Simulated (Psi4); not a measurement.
# AlH3 (SMILES [H][Al]([H])[H]) at M06-2X/def2-QZVPP (density fitting, sweep point 12)

What is the vertical ionisation energy of AlH3 at M06-2X/def2-QZVPP (density fitting, sweep point 12)? 

Program for the calculation: Psi4 1.11.

### 1 Starting point

AlH3: 4 atoms, total charge 0, spin state singlet. SMILES: `[H][Al]([H])[H]`. Geometry: a GFN2-xTB relaxation, a rough one for these elements and not checked as a minimum.

Bond lengths: Al1–H2 1.553 Å, Al1–H3 1.553 Å, Al1–H4 1.553 Å. Angles: H2–Al1–H3 120.0°, H2–Al1–H4 120.0°, H3–Al1–H4 120.0°.

### 2 A single-point energy at M06-2X/def2-QZVPP (density fitting, sweep point 12)

calc.py reads:

```python
import psi4

psi4.set_memory('1600 MB')
psi4.set_num_threads(1)
psi4.core.set_output_file('alh3.out', False)

mol = psi4.geometry("""
Al    -0.000010    -0.000020     0.000020
H      1.552650    -0.030520     0.014610
H     -0.749810     1.359840    -0.019120
H     -0.802830    -1.329300     0.004480
symmetry c1
""")

options = {'basis': 'def2-QZVPP', 'puream': True, 'scf_type': 'df', 'dft_radial_points': 99, 'dft_spherical_points': 590}
psi4.set_options(options)

e, wfn = psi4.energy('M06-2X', molecule=mol, return_wfn=True)
print(f'total energy {e:.8f} hartree = {e * 27.211386:.5f} eV')
for k, v in sorted(psi4.core.scalar_variables().items()):
    print(f'{k:45s} {v:18.10f}')
```

On the command line:

```
python calc.py
```

alh3.out:

```text
[...]
  Running in c1 symmetry.
[...]
  Nuclear repulsion =   13.879459646128723
[...]
  Multiplicity = 1
[...]
  Nalpha       = 8
  Nbeta        = 8
[...]
    Number of basis functions: 160
[...]
   @DF-RKS iter   1:  -244.16228832287828   -4.75962e-01   1.44842e-03 ADIIS/DIIS
[...]
   @DF-RKS iter   6:  -244.17911233851592   -4.88482e-08   1.70374e-07 DIIS
[...]
    Orbital Energies [Eh]
    ---------------------
    Doubly Occupied:
       1A    -56.845801     2A     -4.372247     3A     -2.878594
       4A     -2.872983     5A     -2.872982     6A     -0.486766
       7A     -0.359649     8A     -0.359641
[...]
  @DF-RKS Final Energy:  -244.17911233851592
   => Energetics <=
    Nuclear Repulsion Energy =             13.8794596461287227
    One-Electron Energy =                -366.4155961342693786
    Two-Electron Energy =                 117.7208217214978987
    DFT Exchange-Correlation Energy =      -9.3637975718731798
    Empirical Dispersion Energy =           0.0000000000000000
    VV10 Nonlocal Energy =                  0.0000000000000000
    Total Energy =                       -244.1791123385159494
[...]
 Multipole Moments:
 ------------------------------------------------------------------------------------
     Multipole            Electronic (a.u.)      Nuclear  (a.u.)        Total (a.u.)
 ------------------------------------------------------------------------------------
 L = 1.  Multiply by 2.5417464519 to convert [e a0] to [Debye]
 Dipole X            :         -0.0000680            0.0000350           -0.0000330
 Dipole Y            :         -0.0001278            0.0000699           -0.0000579
 Dipole Z            :          0.0001336           -0.0000787            0.0000550
 Magnitude           :                                                    0.0000864
[...]
```

Standard output:

```text
total energy -244.17911234 hartree = -6644.45208 eV
CURRENT ENERGY                                   -244.1791123385
CURRENT REFERENCE ENERGY                         -244.1791123385
DD SOLVATION ENERGY                                 0.0000000000
DFT FUNCTIONAL TOTAL ENERGY                      -244.1791123385
DFT TOTAL ENERGY                                 -244.1791123385
DFT VV10 ENERGY                                     0.0000000000
DFT XC ENERGY                                      -9.3637975719
GRID ELECTRONS ALPHA                                7.9999999673
GRID ELECTRONS BETA                                 7.9999999673
GRID ELECTRONS TOTAL                               15.9999999347
NUCLEAR REPULSION ENERGY                           13.8794596461
ONE-ELECTRON ENERGY                              -366.4155961343
PCM POLARIZATION ENERGY                             0.0000000000
PE ENERGY                                           0.0000000000
SCF ITERATION ENERGY                             -244.1791123385
SCF ITERATIONS                                      6.0000000000
SCF TOTAL ENERGY                                 -244.1791123385
TWO-ELECTRON ENERGY                               117.7208217215
XC GRID RADIAL POINTS                              99.0000000000
XC GRID SPHERICAL POINTS                          590.0000000000
XC GRID TOTAL POINTS                           226029.0000000000
```

Wall time 23 s (1 thread of Intel Xeon Platinum 8375C at 2.90GHz (Ice Lake), shared host); peak memory 1.4 GiB.

### 3 The doublet cation at the same level

calc.py reads:

```python
import psi4

psi4.set_memory('1600 MB')
psi4.set_num_threads(1)
psi4.set_output_file('output.dat', False)

mol = psi4.geometry("""
1 2
Al    -0.000010    -0.000020     0.000020
H      1.552650    -0.030520     0.014610
H     -0.749810     1.359840    -0.019120
H     -0.802830    -1.329300     0.004480
units angstrom
symmetry c1
""")

options = {'reference': 'uks', 'puream': True, 'scf_type': 'df', 'dft_radial_points': 99, 'dft_spherical_points': 590, 'maxiter': 100}
psi4.set_options(options)

result = psi4.energy('m06-2x/def2-QZVPP')
print(f'm06-2x/def2-QZVPP energy: {result:.10f} Eh')
```

On the command line:

```
python calc.py
```

output.dat:

```text
[...]
  Running in c1 symmetry.
[...]
  Nuclear repulsion =   13.879459646128723
[...]
  Multiplicity = 2
[...]
  Nalpha       = 8
  Nbeta        = 7
[...]
    Number of basis functions: 160
[...]
   @DF-UKS iter   1:  -243.74107770685131   -5.47514e-02   1.29626e-03 ADIIS/DIIS
[...]
   @DF-UKS iter   8:  -243.76249810416545   -1.24501e-07   6.92957e-07 DIIS
[...]
   @S^2 Observed:                7.728909039E-01
[...]
    Orbital Energies [Eh]
    ---------------------
    Alpha Occupied:
       1A    -57.155978     2A     -4.679115     3A     -3.185224
       4A     -3.183579     5A     -3.177633     6A     -0.811247
       7A     -0.719535     8A     -0.616237
    Alpha Virtual:
       9A     -0.279052    10A     -0.186535    11A     -0.153950
      12A     -0.144970    13A     -0.120072    14A     -0.093440
      15A     -0.085410    16A     -0.080755    17A     -0.076760
      18A     -0.073106    19A      0.023286    20A      0.048112
      21A      0.055887    22A      0.081827    23A      0.112637
      24A      0.125335    25A      0.198769    26A      0.202492
[...]
  @DF-UKS Final Energy:  -243.76249810416545
   => Energetics <=
    Nuclear Repulsion Energy =             13.8794596461287227
    One-Electron Energy =                -361.5620851499714945
    Two-Electron Energy =                 113.1369325317802605
    DFT Exchange-Correlation Energy =      -9.2168051321029729
    Empirical Dispersion Energy =           0.0000000000000000
    VV10 Nonlocal Energy =                  0.0000000000000000
    Total Energy =                       -243.7624981041654735
[...]
 Multipole Moments:
 ------------------------------------------------------------------------------------
     Multipole            Electronic (a.u.)      Nuclear  (a.u.)        Total (a.u.)
 ------------------------------------------------------------------------------------
 L = 1.  Multiply by 2.5417464519 to convert [e a0] to [Debye]
 Dipole X            :          0.4399414            0.0000350            0.4399764
 Dipole Y            :          0.5604219            0.0000699            0.5604918
 Dipole Z            :         -0.0008522           -0.0000787           -0.0009308
 Magnitude           :                                                    0.7125526
[...]
```

On the terminal:

```text
m06-2x/def2-QZVPP energy: -243.7624981042 Eh
```

Wall time 42 s (1 thread of Intel Xeon Platinum 8375C at 2.90GHz (Ice Lake), shared host); peak memory 1.4 GiB.

### 4 Summary of results

Level: M06-2X/def2-QZVPP (density fitting, sweep point 12).

```
                                          quantity          value
                        singlet AlH3: total energy  -244.17911 Eh
                       singlet AlH3: dipole moment         0.00 D
                         singlet AlH3: HOMO energy       -9.79 eV
                         singlet AlH3: LUMO energy       -1.25 eV
                       singlet AlH3: HOMO–LUMO gap        8.54 eV
                      doublet cation: total energy  -243.76250 Eh
doublet cation: HOMO energy (highest over α and β)      -16.19 eV
 doublet cation: LUMO energy (lowest over α and β)      -12.96 eV
                              doublet cation: ⟨S²⟩          0.773
vertical ionisation energy (to the doublet cation)      11.337 eV
```

**Reading.** The vertical ionisation energy comes to 11.34 eV (261 kcal/mol). The negative HOMO energy of the first species, 9.79 eV, lies 1.55 eV below that difference.
